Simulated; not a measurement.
Species: C₃H₉AlO₂ (charge 0, singlet). SMILES: C[O][Al]([CH3])[O]C
Structure (B3LYP-D3(BJ)/def2-TZVP minimum search):
```xyz
15

C     -0.1831     2.4547     0.1562
O     -0.8427     1.2193     0.0698
Al    -0.4651    -0.4228    -0.0539
C     -1.9083    -1.7059    -0.2190
O      1.1339    -0.9702    -0.0368
C      2.4251    -0.4375     0.1016
H     -0.6980     3.1932    -0.4650
H      0.8584     2.3980    -0.1799
H     -0.1863     2.8212     1.1878
H     -1.5323    -2.7272    -0.2929
H     -2.5795    -1.6515     0.6416
H     -2.5146    -1.5007    -1.1046
H      3.0231    -1.0816     0.7526
H      2.9245    -0.3847    -0.8711
H      2.4194     0.5690     0.5348
```


Property: enthalpy of formation at 298 K (from the atomisation energy, B3LYP-D3(BJ)/def2-TZVP harmonic zero-point and thermal terms from the program, and the atoms' enthalpies of formation in the G2/97 table; no spin-orbit terms, and no core term in the frozen-core levels), in kcal/mol. Valence correlation only, unless marked. Open shells are spin-unrestricted. No spin-orbit coupling. Non-relativistic. The coupled-cluster limit lacks core correlation, which all-electron functionals hold. Basis-set limits of correlation are two-point, X^-3; Hartree-Fock from the larger set.

```json
[
 {"level": "HF/cc-pV(Q+d)Z", "program": "unnamed code", "enthalpy of formation at 298 K (kcal/mol)": "215.8", "minus last row": "360.3"},
 {"level": "PBE0-D3(BJ)/def2-TZVPD", "program": "unnamed code + dftd3", "enthalpy of formation at 298 K (kcal/mol)": "-137.9", "minus last row": "6.6"},
 {"level": "BHLYP/def2-TZVPD", "program": "unnamed code", "enthalpy of formation at 298 K (kcal/mol)": "-95.3", "minus last row": "49.2"},
 {"level": "MP2/cc-pV(Q+d)Z", "program": "unnamed code", "enthalpy of formation at 298 K (kcal/mol)": "-153.6", "minus last row": "-9.1"},
 {"level": "MP2/CBS(cc-pV(T+d)Z,cc-pV(Q+d)Z)", "program": "unnamed code", "enthalpy of formation at 298 K (kcal/mol)": "-167.3", "minus last row": "-22.8"},
 {"level": "SCS-MP2/cc-pV(T+d)Z", "program": "unnamed code", "enthalpy of formation at 298 K (kcal/mol)": "-126.2", "minus last row": "18.3"},
 {"level": "CCSD(T)/CBS(cc-pV(T+d)Z,cc-pV(Q+d)Z)", "program": "unnamed code", "enthalpy of formation at 298 K (kcal/mol)": "-144.5", "minus last row": "0.0"}
]
```
